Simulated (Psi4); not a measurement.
# C2ClF3 (chlorotrifluoroethylene) at TPSS/cc-pVDZ

Aim: the vertical singlet–triplet gap of C2ClF3 (chlorotrifluoroethylene) at TPSS/cc-pVDZ, from 2 runs. 

Program for the calculation: Psi4 1.11.

### 1 The system as given

The species is C2ClF3 (6 atoms), meant as a singlet with charge 0. As SMILES, `FC(F)=C(F)Cl`. Geometry: relaxed at PBE0-D4/def2-TZVP.

Bond lengths: F1–C2 1.308 Å, C2–F3 1.307 Å, C2–C4 1.324 Å, C4–F5 1.324 Å, C4–Cl6 1.693 Å. Angles: F1–C2–F3 112.6°, F1–C2–C4 123.3°, F3–C2–C4 124.1°, C2–C4–F5 120.3°, C2–C4–Cl6 123.9°, F5–C4–Cl6 115.8°.

### 2 Energy and gradient at TPSS/cc-pVDZ

Input file c2clf3.py:

```python
import psi4

psi4.set_memory(2200000000)
psi4.set_num_threads(1)
psi4.set_output_file('c2clf3.out', False)

molecule = psi4.geometry("""
0 1
F      0.754980    -1.638860     0.121480
C     -0.084770    -0.642210     0.238150
F     -1.171340    -0.974840     0.883330
C      0.149100     0.567290    -0.247440
F      1.278540     0.821980    -0.890380
Cl    -0.926530     1.866650    -0.105120
units angstrom
symmetry c1
""")

psi4.set_options({
    'basis': 'cc-pVDZ',
    'reference': 'rks',
    'puream': True,
    'e_convergence': 1e-09,
    'd_convergence': 1e-08,
    'scf_type': 'pk',
    'dft_radial_points': 99,
    'dft_spherical_points': 590,
})

e_tot, wfn = psi4.gradient("TPSS", return_wfn=True)
psi4.oeprop(wfn, "WIBERG_LOWDIN_INDICES", "QUADRUPOLE", "MAYER_INDICES")
print('gradient / Eh bohr^-1')
print(e_tot.np.round(6))
print(f'energy = {wfn.energy():.10f} Eh')
```

The run is started by

```console
$ python c2clf3.py
```

c2clf3.out:

```text
[...]
  Running in c1 symmetry.
[...]
  Nuclear repulsion =  295.745276287558966
[...]
  Multiplicity = 1
[...]
  Nalpha       = 28
  Nbeta        = 28
[...]
    Number of basis functions: 88
[...]
   @RKS iter   1:  -835.87362008682226    1.36469e-01   4.88758e-03 DIIS/ADIIS
[...]
   @RKS iter  13:  -835.95971858655730   -1.93268e-12   1.83947e-09 DIIS
[...]
    Orbital Energies [Eh]
    ---------------------
    Doubly Occupied:
       1A   -101.036125     2A    -24.482420     3A    -24.481030
       4A    -24.467617     5A    -10.170440     6A    -10.135452
       7A     -9.275665     8A     -7.056601     9A     -7.044510
      10A     -7.044367    11A     -1.234092    12A     -1.188153
      13A     -1.175362    14A     -0.844783    15A     -0.723030
      16A     -0.594100    17A     -0.548285    18A     -0.535884
      19A     -0.491392    20A     -0.472258    21A     -0.431335
      22A     -0.414386    23A     -0.401145    24A     -0.384540
      25A     -0.366526    26A     -0.330173    27A     -0.311410
      28A     -0.214746
[...]
  @RKS Final Energy:  -835.95971858655730
   => Energetics <=
    Nuclear Repulsion Energy =            295.7452762875589656
    One-Electron Energy =               -1743.5154753934898508
    Two-Electron Energy =                 682.4136584923110149
    DFT Exchange-Correlation Energy =     -70.6031779729373739
    Empirical Dispersion Energy =           0.0000000000000000
    VV10 Nonlocal Energy =                  0.0000000000000000
    Total Energy =                       -835.9597185865573010
[...]
  -Total Gradient:
     Atom            X                  Y                   Z
    ------   -----------------  -----------------  -----------------
       1       -0.015316503735     0.017256164506     0.002405663906
       2        0.000937357607    -0.002229530262     0.000213042088
       3        0.019551171720     0.005491210991    -0.011459894843
       4        0.000739140310    -0.001744718883     0.000165728846
       5       -0.018164210633    -0.004615351450     0.010496215250
       6        0.012223344250    -0.014143102958    -0.001810306401
[...]
 Multipole Moments:
 ------------------------------------------------------------------------------------
     Multipole            Electronic (a.u.)      Nuclear  (a.u.)        Total (a.u.)
 ------------------------------------------------------------------------------------
 L = 1.  Multiply by 2.5417464519 to convert [e a0] to [Debye]
 Dipole X            :          0.3658147           -0.4576464           -0.0918317
 Dipole Y            :         -0.9964872            0.9612407           -0.0352465
 Dipole Z            :          0.1205346           -0.0638291            0.0567055
 Magnitude           :                                                    0.1135381
 L = 2.  Multiply by 1.3450342976 to convert [e a0^2] to [Debye ang]
 Quadrupole XX       :       -192.2351648          164.0143802          -28.2207845
 Quadrupole XY       :         63.6000790          -63.9634275           -0.3633485
[...]
```

The script printed:

```text
gradient / Eh bohr^-1
[[-0.015317  0.017256  0.002406]
 [ 0.000937 -0.00223   0.000213]
 [ 0.019551  0.005491 -0.01146 ]
 [ 0.000739 -0.001745  0.000166]
 [-0.018164 -0.004615  0.010496]
 [ 0.012223 -0.014143 -0.00181 ]]
energy = -835.9597185866 Eh
```

Run time: 44 s. Hardware: 1 thread of Intel Xeon 6975P-C (Granite Rapids), shared host; peak memory 1.3 GiB.

### 3 The triplet at the same level

Input file job.in:

```
memory 2200 MB

molecule {
  0 3
  F
  C 1 R2
  F 2 R3 1 A3
  C 2 R4 3 A4 1 D4
  F 4 R5 2 A5 3 D5
  Cl 4 R6 2 A6 3 D6

  R2 = 1.308474
  R3 = 1.306727
  A3 = 112.56842
  R4 = 1.324154
  A4 = 124.08591
  D4 = 179.99759
  R5 = 1.324339
  A5 = 120.28642
  D5 = -179.99774
  R6 = 1.6928
  A6 = 123.92182
  D6 = -0.00394
  symmetry c1
}

set globals {
  basis cc-pVDZ
  reference uks
  puream true
  e_convergence 1e-09
  d_convergence 1e-08
  scf_type pk
  dft_radial_points 99
  dft_spherical_points 590
  maxiter 100
}

gradient("tpss")
```

The run is started by

```console
$ psi4 -i job.in -o job.out -n 1
```

job.out (excerpt; [...] marks lines left out):

```text
[...]
  Running in c1 symmetry.
[...]
  Nuclear repulsion =  295.745219132452348
[...]
  Multiplicity = 3
[...]
  Nalpha       = 29
  Nbeta        = 27
[...]
    Number of basis functions: 88
[...]
   @UKS iter   1:  -835.65236582829687    3.57721e-01   5.84426e-03 DIIS/ADIIS
[...]
   @UKS iter  15:  -835.79631863837926   -6.93490e-12   5.89676e-09 DIIS
[...]
   @S^2 Observed:                2.006785009E+00
[...]
  @UKS Final Energy:  -835.79631863837926
   => Energetics <=
    Nuclear Repulsion Energy =            295.7452191324523483
    One-Electron Energy =               -1743.4522560052823792
    Two-Electron Energy =                 682.5703794207609008
    DFT Exchange-Correlation Energy =     -70.6596611863101458
    Empirical Dispersion Energy =           0.0000000000000000
    VV10 Nonlocal Energy =                  0.0000000000000000
    Total Energy =                       -835.7963186383792618
  UHF NO Occupations:
  HONO-2 :   27  A 1.9987118
  HONO-1 :   28  A 1.0000000
[...]
 Multipole Moments:
 ------------------------------------------------------------------------------------
     Multipole            Electronic (a.u.)      Nuclear  (a.u.)        Total (a.u.)
 ------------------------------------------------------------------------------------
 L = 1.  Multiply by 2.5417464519 to convert [e a0] to [Debye]
 Dipole X            :         -0.0000463           -0.0000337           -0.0000800
 Dipole Y            :         -0.2609349            0.3110071            0.0500722
 Dipole Z            :         -0.8617126            1.0201829            0.1584703
 Magnitude           :                                                    0.1661929
[...]
  -Total Gradient:
     Atom            X                  Y                   Z
    ------   -----------------  -----------------  -----------------
       1        0.000015323676    -0.009546918062     0.036771571377
       2       -0.000015351778     0.152012864012     0.103322456415
       3       -0.000000539354     0.030601737445    -0.022644852561
       4       -0.000021897727    -0.159938209770    -0.127431219354
       5        0.000005465307    -0.016603151529     0.016988059893
       6        0.000017043080     0.003459013063    -0.006973663331
[...]
```

Run time: 64 s. Hardware: 1 thread of Intel Xeon 6975P-C (Granite Rapids), shared host; peak memory 1.3 GiB.

### 4 Results

Level: TPSS/cc-pVDZ.

| quantity | value |
| --- | --- |
| singlet: total energy | -835.95972 Eh |
| singlet: dipole moment | 0.29 D |
| singlet: HOMO energy | -5.84 eV |
| singlet: LUMO energy | -0.24 eV |
| singlet: HOMO–LUMO gap | 5.60 eV |
| singlet: largest force on an atom | 1.199 eV/Å |
| triplet: total energy | -835.79632 Eh |
| triplet: dipole moment | 0.42 D |
| triplet: HOMO energy (highest over α and β) | -1.33 eV |
| triplet: ⟨S²⟩ | 2.007 |
| triplet: largest force on an atom | 10.516 eV/Å |
| vertical energy of the triplet above the singlet | 4.446 eV |

In words: At this shape the triplet lies 4.45 eV (103 kcal/mol) above the singlet. The largest force (singlet) is 1.20 eV/Å: the shape isn't a stationary point for this species at this level.
